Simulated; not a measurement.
# Rock-salt LiI: width of the whole s-p valence band by level of theory

No measured value is used here.

```
level (code)                   value (eV)
-----------------------------  ----------
LDA                        11.75
BLYP                       11.66
PBE                        11.65
PBEsol                     11.70
RPBE                       11.61
r²SCAN                     12.00
B3LYP (VWN-RPA form)       12.52
HSE06                      12.66
PBE0                       12.72
r²SCAN0                    12.97
```

Widths run from the bottom of the I 5s band to the top of the I 5p band. The two bands are separate, and the wide gap between them is counted in. Widths are read from band energies on the run's k points.  Values are at the measured cell. Cutoffs and k meshes differ between the levels. The program's density-functional and Hartree–Fock values are scalar-relativistic unless marked +SOC, with PAW data made under PBE.

The program is a first-principles code.
